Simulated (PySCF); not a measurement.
Isomers of C4H7Cl, one GFN2-xTB conformer each. Single-point energies are computed at PBE0/pcSseg-1 (PySCF, gas phase, no added dispersion term), electronic only.

Question: Rank them by PBE0/pcSseg-1 energy, lowest first (kcal/mol).
A. `[CH3:1][CH2:2]/[CH:3]=[CH:4]\[Cl:5]` with C1–C2–C3–C4 116°
B. `[Cl:1][CH2:2][CH:3]1[CH2:4][CH2:5]1` with Cl1–C2–C3–C4 151°
C. `[CH2:1]=[CH:2][CH2:3][CH2:4][Cl:5]` with C1–C2–C3–C4 118°, C2–C3–C4–Cl5 179° (4-chloro-1-butene)
D. `[CH2:1]=[C:2]([CH3:3])[CH2:4][Cl:5]` with C1–C2–C4–Cl5 -107°
E. `[Cl:1][CH:2]1[CH2:3][CH2:4][CH2:5]1` with Cl1–C2–C3–C4 -132°, C2–C3–C4–C5 13°, C3–C4–C5–C2 -13°, Cl1–C2–C5–C4 132°
F. 1-chloro-2-methylpropene (`ClC=C(C)C`)
G. `C/C=C(/C)Cl`

Answer: G (0.0), F (1.2), D (4.1), A (4.9), E (5.2), C (6.8), B (7.9).

As drawn, the lowest has a C=C bond outside aromatic rings, which the highest lacks; the highest has a three-membered ring, which the lowest lacks. Neighbours under 2.5 kcal/mol apart (C/C=C(/C)Cl and CC(C)=CCl; C=C(C)CCl and CC/C=C\Cl; CC/C=C\Cl and ClC1CCC1; ClC1CCC1 and C=CCCCl; others) can change places with a better method, another conformer or zero-point energy. GFN2-xTB itself gives, in the same order: 3.6, 4.4, 10.3, 9.2, 0.0, 14.8, 8.5. GFN2-xTB puts ClC1CCC1 lowest instead; measured from each level's own lowest isomer, the values differ by up to 8.0 kcal/mol (C=CCCCl: 14.8 against 6.8).

Question: Which frontier levels, dipoles and rotational constants go with these structures?

Answer: 
| SMILES | HOMO (eV, PBE0/pcSseg-1) | LUMO (eV) | dipole (D) | A, B, C (MHz) |
| --- | --- | --- | --- | --- |
| C/C=C(/C)Cl | -6.97 | 0.41 | 1.69 | 4981, 3404, 2074 |
| CC(C)=CCl | -6.92 | 0.30 | 2.07 | 8572, 2277, 1840 |
| C=C(C)CCl | -7.62 | -0.29 | 1.98 | 6975, 2463, 2096 |
| CC/C=C\Cl | -7.22 | 0.11 | 1.66 | 8955, 2008, 1785 |
| ClC1CCC1 | -8.13 | 0.85 | 2.22 | 9811, 2602, 2272 |
| C=CCCCl | -7.82 | -0.12 | 2.05 | 19040, 1449, 1430 |
| ClCC1CC1 | -8.18 | 0.94 | 2.24 | 11781, 2066, 1901 |

Question: As an exercise, what shares would exp(−E/RT) give at 500 K from these electronic energies alone (no entropy, no degeneracies)?

Answer: RT = 0.994 kcal/mol: C/C=C(/C)Cl 74.4 %, CC(C)=CCl 23.4 %, C=C(C)CCl 1.3 %, CC/C=C\Cl 0.5 %, ClC1CCC1 0.4 %, C=CCCCl 0.1 %, ClCC1CC1 under 0.1 %.

Cost: 7 timed runs behind this (PBE0/pcSseg-1 NMR shielding; inputs of 12 atoms) took 8.1 to 21 s of wall time each (median 9.9 s), on one thread of various Arm Neoverse processors (where recorded). Some hosts were shared with other jobs, which can slow a run.
